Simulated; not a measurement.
## Nudged elastic band run: CH₆B

input.yaml

```yaml
crystal:
  periodic: [false, false, false]
  atoms:
    - { symbol: B, position_ang: [0.014113, 0.028286, -0.256307] }
    - { symbol: H, position_ang: [-0.072731, 0.003806, 0.938867] }
    - { symbol: C, position_ang: [1.396498, 0.070579, -0.952051] }
    - { symbol: H, position_ang: [1.665705, -0.996608, -1.050472] }
    - { symbol: H, position_ang: [1.394601, 0.470444, -1.967598] }
    - { symbol: H, position_ang: [2.197518, 0.52399, -0.365373] }
    - { symbol: H, position_ang: [-0.996442, -0.047579, -0.896601] }
    - { symbol: H, position_ang: [-0.124662, -0.053019, 4.038735] }
magnetization:
  spin_polarized: true
  initial_magnetization: 1
basis:
  gaussian: { orbitals: def2-TZVP }
hamiltonian:
  xc: pbe0
  dispersion: d4
neb:
  order_check: false
  images: 5
  f_tol: 0.03
  max_iterations: 60
  final_atoms:
    - { symbol: B, position_ang: [0.02615083, -0.06095461, 0.20288007] }
    - { symbol: H, position_ang: [-0.08815924, 0.80373357, 1.15482093] }
    - { symbol: C, position_ang: [1.35939391, -0.02489152, -0.61644155] }
    - { symbol: H, position_ang: [1.62603961, -1.02900115, -0.96652325] }
    - { symbol: H, position_ang: [1.23911938, 0.57811839, -1.5238136] }
    - { symbol: H, position_ang: [2.21463152, 0.37109054, -0.06542051] }
    - { symbol: H, position_ang: [-1.0443787, -0.42233882, -0.17592927] }
    - { symbol: H, position_ang: [0.1418027, -0.2158574, 1.47962718] }
  initial_path:
    images:
      - { positions_ang: [[0.014113, 0.028286, -0.256307], [-0.072731, 0.003806, 0.938867], [1.396498, 0.070579, -0.952051], [1.665705, -0.996608, -1.050472], [1.394601, 0.470444, -1.967598], [2.197518, 0.52399, -0.365373], [-0.996442, -0.047579, -0.896601], [-0.124662, -0.053019, 4.038735]] }
      - { positions_ang: [[0.00937704, 0.01888047, -0.17121312], [-0.04923829, 0.00172223, 1.10556828], [1.39323279, 0.04741931, -0.90101647], [1.68256435, -1.01270147, -1.0238082], [1.34700078, 0.48391003, -1.90361933], [2.18353052, 0.52864734, -0.31193404], [-1.00752868, -0.03125898, -0.79692321], [-0.08433851, -0.03671993, 3.4921461]] }
      - { positions_ang: [[0.00464107, 0.00947493, -0.08611924], [-0.02574558, -0.00036154, 1.27226955], [1.38996759, 0.02425962, -0.84998195], [1.6994237, -1.02879494, -0.99714441], [1.29940055, 0.49737607, -1.83964066], [2.16954304, 0.53330468, -0.25849507], [-1.01861535, -0.01493895, -0.69724541], [-0.04401502, -0.02042086, 2.94555719]] }
      - { positions_ang: [[-9.489e-05, 6.94e-05, -0.00102536], [-0.00225287, -0.00244531, 1.43897083], [1.38670238, 0.00109992, -0.79894742], [1.71628304, -1.04488841, -0.97048061], [1.25180033, 0.5108421, -1.77566199], [2.15555556, 0.53796202, -0.20505611], [-1.02970203, 0.00138107, -0.59756762], [-0.00369152, -0.00412179, 2.39896829]] }
      - { positions_ang: [[0.00865368, -0.02027194, 0.06694312], [-0.03088833, 0.26628098, 1.34425419], [1.37759956, -0.00756389, -0.73811213], [1.6862019, -1.03959266, -0.96916149], [1.24757334, 0.53326753, -1.69171253], [2.17524755, 0.48233819, -0.15851091], [-1.03459425, -0.13985889, -0.4570215], [0.04480655, -0.07470033, 2.09252125]] }
      - { positions_ang: [[0.01740225, -0.04061327, 0.1349116], [-0.05952379, 0.53500728, 1.24953756], [1.36849673, -0.01622771, -0.67727684], [1.65612075, -1.0342969, -0.96784237], [1.24334636, 0.55569296, -1.60776306], [2.19493954, 0.42671437, -0.11196571], [-1.03948647, -0.28109885, -0.31647538], [0.09330462, -0.14527886, 1.78607421]] }
      - { positions_ang: [[0.02615083, -0.06095461, 0.20288007], [-0.08815924, 0.80373357, 1.15482093], [1.35939391, -0.02489152, -0.61644155], [1.62603961, -1.02900115, -0.96652325], [1.23911938, 0.57811839, -1.5238136], [2.21463152, 0.37109054, -0.06542051], [-1.0443787, -0.42233882, -0.17592927], [0.1418027, -0.2158574, 1.47962718]] }
```

Launched with:

```bash
$ dft run input.yaml --threads 4 --pin off --max-ram 5120MiB --backend cpu --events-out ev --progress --plain --runs-dir out
```

Output, in part (warnings, iteration lines):

```
NEB end point (image 0): max|allowed force component| = 2.977e-3 eV/Å (the criterion of neb.relax_end_points is 1.000e-2)
NEB end point (image 6): max|allowed force component| = 7.853e-3 eV/Å (the criterion of neb.relax_end_points is 1.000e-2)
NEB iter   1: max|band force component| = 2.154e0 eV/Å  barrier→ = 0.5905 eV  barrier← = 1.4655 eV  Δτ_max = 0.1972 Å  (224 SCF iters)
NEB iter   2: max|band force component| = 9.357e-1 eV/Å  barrier→ = 0.4648 eV  barrier← = 1.3399 eV  Δτ_max = 0.1681 Å  (156 SCF iters)
NEB iter   3: max|band force component| = 7.574e-1 eV/Å  barrier→ = 0.3113 eV  barrier← = 1.1863 eV  Δτ_max = 0.2000 Å  (160 SCF iters)
NEB iter   4: max|band force component| = 5.606e-1 eV/Å  barrier→ = 0.2595 eV  barrier← = 1.1346 eV  Δτ_max = 0.1956 Å  (159 SCF iters)
NEB iter   5: max|band force component| = 1.049e0 eV/Å  barrier→ = 0.3151 eV  barrier← = 1.1902 eV  Δτ_max = 0.0998 Å  (161 SCF iters)
NEB iter   6: max|band force component| = 3.781e-1 eV/Å  barrier→ = 0.2797 eV  barrier← = 1.1547 eV  CI = image 4  Δτ_max = 0.1941 Å  (162 SCF iters)
NEB iter   7: max|band force component| = 4.782e-1 eV/Å  barrier→ = 0.3163 eV  barrier← = 1.1913 eV  CI = image 4  Δτ_max = 0.1028 Å  (161 SCF iters)
NEB iter   8: max|band force component| = 1.082e0 eV/Å  barrier→ = 0.3074 eV  barrier← = 1.1824 eV  CI = image 4  Δτ_max = 0.0498 Å  (159 SCF iters)
NEB iter   9: max|band force component| = 3.335e-1 eV/Å  barrier→ = 0.2940 eV  barrier← = 1.1691 eV  CI = image 4  Δτ_max = 0.1002 Å  (159 SCF iters)
NEB iter  10: max|band force component| = 4.632e-1 eV/Å  barrier→ = 0.2682 eV  barrier← = 1.1432 eV  CI = image 4  Δτ_max = 0.0500 Å  (154 SCF iters)
NEB iter  11: max|band force component| = 3.053e-1 eV/Å  barrier→ = 0.2545 eV  barrier← = 1.1295 eV  CI = image 4  Δτ_max = 0.0992 Å  (159 SCF iters)
NEB iter  12: max|band force component| = 7.130e-1 eV/Å  barrier→ = 0.2282 eV  barrier← = 1.1033 eV  CI = image 4  Δτ_max = 0.0499 Å  (154 SCF iters)
NEB iter  13: max|band force component| = 3.743e-1 eV/Å  barrier→ = 0.2078 eV  barrier← = 1.0828 eV  CI = image 4  Δτ_max = 0.1004 Å  (156 SCF iters)
NEB iter  14: max|band force component| = 2.501e-1 eV/Å  barrier→ = 0.1909 eV  barrier← = 1.0660 eV  CI = image 4  Δτ_max = 0.1927 Å  (156 SCF iters)
NEB iter  15: max|band force component| = 6.251e-1 eV/Å  barrier→ = 0.1415 eV  barrier← = 1.0165 eV  CI = image 4  Δτ_max = 0.0986 Å  (145 SCF iters)
NEB iter  16: max|band force component| = 4.662e-1 eV/Å  barrier→ = 0.1100 eV  barrier← = 0.9851 eV  CI = image 4  Δτ_max = 0.0988 Å  (148 SCF iters)
NEB iter  17: max|band force component| = 5.216e-1 eV/Å  barrier→ = 0.0783 eV  barrier← = 0.9533 eV  CI = image 3  Δτ_max = 0.1956 Å  (153 SCF iters)
NEB iter  18: max|band force component| = 5.567e-1 eV/Å  barrier→ = 0.0511 eV  barrier← = 0.9262 eV  CI = image 3  Δτ_max = 0.0992 Å  (150 SCF iters)
NEB iter  19: max|band force component| = 5.133e-1 eV/Å  barrier→ = 0.0367 eV  barrier← = 0.9118 eV  CI = image 3  Δτ_max = 0.0992 Å  (152 SCF iters)
NEB iter  20: max|band force component| = 3.643e-1 eV/Å  barrier→ = 0.0281 eV  barrier← = 0.9031 eV  CI = image 3  Δτ_max = 0.1996 Å  (151 SCF iters)
NEB iter  21: max|band force component| = 1.946e-1 eV/Å  barrier→ = 0.0114 eV  barrier← = 0.8865 eV  CI = image 3  Δτ_max = 0.1989 Å  (155 SCF iters)
NEB iter  22: max|band force component| = 3.414e-1 eV/Å  barrier→ = 0.0062 eV  barrier← = 0.8812 eV  CI = image 3  Δτ_max = 0.0998 Å  (158 SCF iters)
NEB iter  23: max|band force component| = 2.398e-1 eV/Å  barrier→ = 0.0046 eV  barrier← = 0.8797 eV  CI = image 3  Δτ_max = 0.0908 Å  (156 SCF iters)
NEB iter  24: max|band force component| = 2.208e-1 eV/Å  barrier→ = 0.0032 eV  barrier← = 0.8782 eV  CI = image 3  Δτ_max = 0.0943 Å  (152 SCF iters)
NEB iter  25: max|band force component| = 7.179e-2 eV/Å  barrier→ = 0.0024 eV  barrier← = 0.8774 eV  CI = image 3  Δτ_max = 0.1009 Å  (152 SCF iters)
NEB iter  26: max|band force component| = 1.144e-1 eV/Å  barrier→ = 0.0012 eV  barrier← = 0.8762 eV  CI = image 3  Δτ_max = 0.0499 Å  (145 SCF iters)
NEB iter  27: max|band force component| = 6.433e-2 eV/Å  barrier→ = 0.0003 eV  barrier← = 0.8753 eV  CI = image 3  Δτ_max = 0.0504 Å  (155 SCF iters)
NEB iter  28: max|band force component| = 5.146e-1 eV/Å  barrier→ = 0.0034 eV  barrier← = 0.8785 eV  CI = image 1  Δτ_max = 0.0251 Å  (157 SCF iters)
NEB iter  29: max|band force component| = 1.732e-1 eV/Å  barrier→ = 0.0000 eV  barrier← = 0.8751 eV  CI = image 3  Δτ_max = 0.0499 Å  (157 SCF iters)
NEB iter  30: max|band force component| = 6.383e-1 eV/Å  barrier→ = -0.0006 eV  barrier← = 0.8745 eV  CI = image 2  Δτ_max = 0.1006 Å  (155 SCF iters)
NEB iter  31: max|band force component| = 3.277e-1 eV/Å  barrier→ = 0.0086 eV  barrier← = 0.8837 eV  CI = image 3  Δτ_max = 0.0352 Å  (138 SCF iters)
NEB iter  32: max|band force component| = 5.934e-1 eV/Å  barrier→ = -0.0007 eV  barrier← = 0.8743 eV  CI = image 2  Δτ_max = 0.2000 Å  (149 SCF iters)
NEB iter  33: max|band force component| = 5.560e-1 eV/Å  barrier→ = 0.0017 eV  barrier← = 0.8768 eV  CI = image 3  Δτ_max = 0.0919 Å  (134 SCF iters)
NEB iter  34: max|band force component| = 9.135e-2 eV/Å  barrier→ = -0.0005 eV  barrier← = 0.8745 eV  CI = image 3  Δτ_max = 0.0666 Å  (154 SCF iters)
NEB iter  35: max|band force component| = 3.339e-1 eV/Å  barrier→ = -0.0005 eV  barrier← = 0.8746 eV  CI = image 2  Δτ_max = 0.0336 Å  (142 SCF iters)
NEB iter  36: max|band force component| = 1.376e-1 eV/Å  barrier→ = -0.0003 eV  barrier← = 0.8748 eV  CI = image 3  Δτ_max = 0.0649 Å  (149 SCF iters)
NEB iter  37: max|band force component| = 3.705e-1 eV/Å  barrier→ = -0.0009 eV  barrier← = 0.8741 eV  CI = image 2  Δτ_max = 0.0673 Å  (155 SCF iters)
NEB iter  38: max|band force component| = 2.098e-1 eV/Å  barrier→ = 0.0018 eV  barrier← = 0.8768 eV  CI = image 3  Δτ_max = 0.0392 Å  (140 SCF iters)
NEB iter  39: max|band force component| = 3.033e-1 eV/Å  barrier→ = -0.0011 eV  barrier← = 0.8740 eV  CI = image 2  Δτ_max = 0.1314 Å  (147 SCF iters)
NEB iter  40: max|band force component| = 3.102e-1 eV/Å  barrier→ = 0.0011 eV  barrier← = 0.8762 eV  CI = image 3  Δτ_max = 0.1335 Å  (139 SCF iters)
NEB iter  41: max|band force component| = 4.947e-1 eV/Å  barrier→ = -0.0012 eV  barrier← = 0.8739 eV  CI = image 2  Δτ_max = 0.1871 Å  (151 SCF iters)
NEB iter  42: max|band force component| = 1.685e0 eV/Å  barrier→ = 0.1964 eV  barrier← = 1.0715 eV  CI = image 3  Δτ_max = 0.1000 Å  (154 SCF iters)
NEB iter  43: max|band force component| = 6.845e-1 eV/Å  barrier→ = 0.0319 eV  barrier← = 0.9070 eV  CI = image 3  Δτ_max = 0.2000 Å  (156 SCF iters)
NEB iter  44: max|band force component| = 1.058e0 eV/Å  barrier→ = -0.0006 eV  barrier← = 0.8745 eV  CI = image 1  Δτ_max = 0.1005 Å  (155 SCF iters)
NEB iter  45: max|band force component| = 1.263e0 eV/Å  barrier→ = -0.0012 eV  barrier← = 0.8738 eV  CI = image 2  Δτ_max = 0.0507 Å  (151 SCF iters)
NEB iter  46: max|band force component| = 4.352e-1 eV/Å  barrier→ = -0.0012 eV  barrier← = 0.8738 eV  CI = image 1  Δτ_max = 0.1014 Å  (153 SCF iters)
NEB iter  47: max|band force component| = 3.207e-1 eV/Å  barrier→ = -0.0013 eV  barrier← = 0.8737 eV  CI = image 1  Δτ_max = 0.0922 Å  (143 SCF iters)
NEB iter  48: max|band force component| = 2.555e-1 eV/Å  barrier→ = -0.0015 eV  barrier← = 0.8736 eV  CI = image 1  Δτ_max = 0.1008 Å  (148 SCF iters)
NEB iter  49: max|band force component| = 1.849e-1 eV/Å  barrier→ = -0.0015 eV  barrier← = 0.8735 eV  CI = image 1  Δτ_max = 0.1004 Å  (146 SCF iters)
NEB iter  50: max|band force component| = 2.575e-1 eV/Å  barrier→ = -0.0016 eV  barrier← = 0.8735 eV  CI = image 1  Δτ_max = 0.0501 Å  (145 SCF iters)
NEB iter  51: max|band force component| = 3.005e-1 eV/Å  barrier→ = -0.0016 eV  barrier← = 0.8735 eV  CI = image 1  Δτ_max = 0.0251 Å  (155 SCF iters)
NEB iter  52: max|band force component| = 1.674e-1 eV/Å  barrier→ = -0.0015 eV  barrier← = 0.8735 eV  CI = image 1  Δτ_max = 0.0252 Å  (147 SCF iters)
NEB iter  53: max|band force component| = 1.104e-1 eV/Å  barrier→ = -0.0016 eV  barrier← = 0.8735 eV  CI = image 1  Δτ_max = 0.0250 Å  (139 SCF iters)
NEB iter  54: max|band force component| = 9.473e-2 eV/Å  barrier→ = -0.0015 eV  barrier← = 0.8736 eV  CI = image 1  Δτ_max = 0.0238 Å  (153 SCF iters)
NEB iter  55: max|band force component| = 1.122e-1 eV/Å  barrier→ = -0.0015 eV  barrier← = 0.8736 eV  CI = image 1  Δτ_max = 0.0492 Å  (155 SCF iters)
NEB iter  56: max|band force component| = 1.425e-1 eV/Å  barrier→ = -0.0014 eV  barrier← = 0.8736 eV  CI = image 1  Δτ_max = 0.0493 Å  (153 SCF iters)
NEB iter  57: max|band force component| = 2.328e-1 eV/Å  barrier→ = -0.0013 eV  barrier← = 0.8737 eV  CI = image 1  Δτ_max = 0.0493 Å  (153 SCF iters)
NEB iter  58: max|band force component| = 2.286e-1 eV/Å  barrier→ = -0.0012 eV  barrier← = 0.8738 eV  CI = image 1  Δτ_max = 0.0998 Å  (142 SCF iters)
NEB iter  59: max|band force component| = 8.165e-1 eV/Å  barrier→ = 0.0033 eV  barrier← = 0.8783 eV  CI = image 3  Δτ_max = 0.0501 Å  (145 SCF iters)
NEB iter  60: max|band force component| = 2.966e-1 eV/Å  barrier→ = 0.0026 eV  barrier← = 0.8777 eV  CI = image 1  Δτ_max = 0.1005 Å  (151 SCF iters)
Error: NEB band did not converge after 60 iterations: max|band force component| = 2.97e-1 eV/Å (threshold 3.0e-2); raise `neb.max_iterations` in a new run, which can start from the last band evaluated (`neb.initial_path`, with `crystal.atoms` and `neb.final_atoms` set to its first and last images), …
```

It did not converge within its limit. The band didn't meet its force threshold, so its energies are provisional: the largest band force was still 0.30 eV/Å, and over the last iterations the top stayed at 0.00 eV.

Final band (atoms are numbered from 1 in the order of the input):

| image | path coordinate (Å) | energy (kcal/mol) | B1–H8 (Å) |
| --- | --- | --- | --- |
| 0 | 0.00 | 0.0 | 4.30 |
| 1 | 1.06 | 0.1 | 4.13 |
| 2 | 2.39 | -0.1 | 3.94 |
| 3 | 3.72 | 0.0 | 3.34 |
| 4 | 5.06 | -3.9 | 1.80 |
| 5 | 6.40 | -5.0 | 1.30 |
| 6 | 7.83 | -20.2 | 1.29 |

The run took 3.2 min on 4 threads of AMD EPYC 7B13 (Zen 3), with other jobs on the host, peak memory 0.19 GiB.
